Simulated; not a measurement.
**Zinc-blende InP: smallest direct gap on the k points sampled by level of theory**

No measured value is used here.

| level (code) | value (eV) | cell (Å³/atom) |
|---|---|---|
| LDA+SOC | 0.43 | 25.27 |
| BLYP | 0.58 | 25.27 |
| PBE+SOC | 0.67 | 25.27 |
| PBEsol+SOC | 0.57 | 25.27 |
| RPBE | 0.83 | 25.27 |
| r²SCAN+SOC | 1.11 | 25.27 |
| dielectric-dependent PBE hybrid | 1.16 | 25.27 |
| HSE06+SOC | 1.43 | 25.27 |
| PBE0 | 2.06 | 25.27 |
| r²SCAN0 | 2.31 | 25.27 |
| r²SCANh | 1.52 | 25.57 |
| Hartree–Fock | 7.12 | 25.27 |

Computed values are for a static lattice. Spin–orbit coupling is included only where a level's name says +SOC; with heavier elements it mostly lowers gaps and can invert bands.  The dielectric-dependent PBE hybrid took an exact-exchange fraction of 0.091 (1/ε∞ as computed). Values are at the measured cell; r²SCANh at the level's own equilibrium cell. Cutoffs and k meshes differ between the levels. The program's density-functional and Hartree–Fock values are scalar-relativistic unless marked +SOC, with PAW data made under PBE.

The program is a code for electronic structure.
